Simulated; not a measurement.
Input file:

```yaml
crystal:
  periodic: [false, false, false]
  atoms:
    - {symbol: B, position_ang: [0.000000, -0.108987, 0.929040]}
    - {symbol: Al, position_ang: [0.000000, 0.000660, -3.034444]}
    - {symbol: H, position_ang: [0.000000, 0.108328, 2.105405]}
basis:
  gaussian: {orbitals: pcseg-2}
magnetization: {spin_polarized: false, initial_magnetization: 1}
correlation: {active_space: {ras: {orbitals: [3, 1, 68], electrons: 7, max_holes: 2, max_particles: 2}, fixed_orbitals: true}}
```

```sh
$ dft run in.yaml --threads 1 --pin off --events-out ev --progress --plain --max-ram 2393MiB
```

Output:

```
477 factors; integrals over basis functions are off by at most 1.6e-3 eV
mean field evaluation 1: about -7262.7123 eV, gradient 1.2e1 eV
mean field evaluation 2: about -7262.7121 eV, gradient 1.2e1 eV
mean field evaluation 4: about -7264.9854 eV, gradient 7.1e0 eV
mean field evaluation 8: about -7265.4088 eV, gradient 2.3e-1 eV
mean field evaluation 16: about -7265.4099 eV, gradient 1.7e-1 eV
mean field evaluation 32: about -7265.4109 eV, gradient 2.6e-3 eV
mean field evaluation 64: about -7264.3284 eV, gradient 4.3e0 eV
mean field evaluation 96: about -7265.1868 eV, gradient 1.8e0 eV
mean field evaluation 128: about -7265.4093 eV, gradient 1.5e-6 eV
mean field -7265.41094857 eV, -266.9989276876 hartree, gradient 1.6e-10 eV, S^2 0.750000; 12 other end points of the search recorded, 0 dependent functions left out
reference -7265.41094857 eV, -266.9989276876 hartree; 10, 9 occupied and 68, 69 virtual orbitals, 477 factors
state -7269.01852035 eV, -267.1315035051 hartree
Total energy: -7269.01852035 eV, -267.1315035051 hartree
```

Natural occupations: 1.9663 1.9310 1.9062 0.9907 0.0402 0.0402 0.0286 0.0273 0.0162 0.0078 0.0057 0.0057 0.0055 0.0052 0.0048 0.0040 0.0039 0.0037 0.0017 0.0007 0.0007 0.0005 0.0004 0.0004.

Ran on 1 thread of Arm Neoverse V2, shared host: 4.9 s wall, 0.23 GiB peak host memory.
